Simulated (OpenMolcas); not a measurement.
# A OpenMolcas job on C3H2N (SMILES C=[C]C#N)

Aim: a short trajectory of C3H2N.

The results are computed with OpenMolcas 26.06.

## 1. The molecule

C3H2N: 6 atoms, total charge 0, spin state doublet. As SMILES, `C=[C]C#N`. The shape is that of a GFN2-xTB optimisation. The run starts from this shape.

Bond lengths: C1–C2 1.291 Å, C2–C3 1.320 Å, C3–N4 1.169 Å, C1–H5 1.084 Å, C1–H6 1.083 Å. Angles: C1–C2–C3 179.3°, C2–C3–N4 179.8°, C2–C1–H5 122.4°, C2–C1–H6 122.4°, H5–C1–H6 115.2°.

## 2. The input as written

Input file test.inp:

```
* C3H2N Hartree-Fock

&GATEWAY
 COORD
 6
 angstrom
 C       -0.514710       0.908720      -0.300050
 C        0.101690      -0.166300       0.061120
 C        0.723570      -1.274050       0.421020
 N        1.275170      -2.252820       0.743190
 H       -1.193160       0.933220      -1.145090
 H       -0.392560       1.851220       0.219800
 BASIS
 ANO-L-MB
 GROUP
 NoSym
>>> EXPORT MOLCAS_MAXITER=30
>>> Do While

&SEWARD

&SCF
 UHF
 SPIN
 3
 PRORBITALS
 1 1

&ALASKA

&DYNAMIX
 VELVER
 DT
 20
 VELO
 3
 THER
 0
 TEMP
 800
>>> EndDo
```

Launch:

```console
$ export MOLCAS_MEM=1860
$ pymolcas test.inp > test.log
```

The program printed:

```text
--- Start Module: gateway ---

                                              &GATEWAY

                       available to each process: 1.9 GB of memory, 1 thread

++    Symmetry information:
      ---------------------

                    Character Table for C1

                             E
                    a        1  x, y, xy, Rz, z, xz, Ry, yz, Rx, I
--

++    Basis set information:
      ----------------------

      Basis set label: C.ANO-L...2S1P.

      Electronic valence basis set:
      ------------------
      Associated Effective Charge   6.000000 au
      Associated Actual Charge      6.000000 au
      Nuclear Model: Point charge

      Shell  nPrim  nBasis  Cartesian Spherical Contaminant
         s      14       2        X
         p       9       1        X

      Basis set label: N.ANO-L...2S1P.

      Electronic valence basis set:
      ------------------
      Associated Effective Charge   7.000000 au
      Associated Actual Charge      7.000000 au
      Nuclear Model: Point charge

      Shell  nPrim  nBasis  Cartesian Spherical Contaminant
         s      14       2        X
         p       9       1        X

      Basis set label: H.ANO-L...1S.

[... 74 lines left out ...]
--- Start Module: seward ---

                                              &SEWARD

                       available to each process: 1.9 GB of memory, 1 thread

               SEWARD will generate:
                  Multipole Moment integrals up to order  2
                  Kinetic Energy integrals
                  Nuclear Attraction integrals (point charge)
                  One-Electron Hamiltonian integrals
                  Velocity integrals
                  Orbital angular momentum around (  0.7260  -1.2758   0.4236 )
                  Velocity quadrupole around (  0.7260  -1.2758   0.4236 )
                  Two-Electron Repulsion integrals

                   Integrals are discarded if absolute value <: 1.00E-14
                   Integral cutoff threshold is set to       <: 1.00E-16

            Nuclear Potential Energy             83.08045656 au

      Basis set specifications :
      Symmetry species         a
      Basis functions           22

--- Stop Module: seward /rc=_RC_ALL_IS_WELL_ ---
--- Module seward spent 1 second ---

--- Start Module: scf ---

                                                &SCF

                       available to each process: 1.9 GB of memory, 1 thread

 ###############################################################################
 ###    ERROR: Input error!                                                  ###
 ###    zSpin inconsistent with number of electrons                          ###
 ###############################################################################
 ###############################################################################

--- Stop Module: scf /rc=-6 ---

>>> END DO

.########################.
.# Non-zero return code #.
.########################.

    Timing: Wall=1.43 User=1.12 System=0.28
```

Wall time 1.6 s (1 thread of Intel Xeon Platinum 8488C (Sapphire Rapids), shared host); peak memory 0.37 GiB.

## 3. What went wrong

The program broke off before the end.

The log says `ERROR: Input error`. The fault: the electron count doesn't fit the spin or reference typed: an even count needs an odd multiplicity, an odd count an even one.
